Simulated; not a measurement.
A calculation on zinc-blende MgS (metastable phase) returned lattice constant a 5.743 Å, cohesive energy 3.48 eV/atom.

Problem. Which level of theory produced these numbers?
(A) revPBE
(B) B3LYP (VWN-RPA form)
(C) rVV10
(D) LC-ωPBE

Solution. A, revPBE

The others give: rVV10 5.684 Å, 3.81 eV/atom; LC-ωPBE 5.629 Å, 3.85 eV/atom; B3LYP (VWN-RPA form) 5.701 Å, 3.50 eV/atom.

Unless a cell is named, each level is at its own relaxed cell (B3LYP (VWN-RPA form) 23.16, LC-ωPBE 22.30, revPBE 23.68, rVV10 22.96 Å³/atom).

The program's density-functional and Hartree–Fock values are scalar-relativistic unless marked +SOC, with PAW data made under PBE.
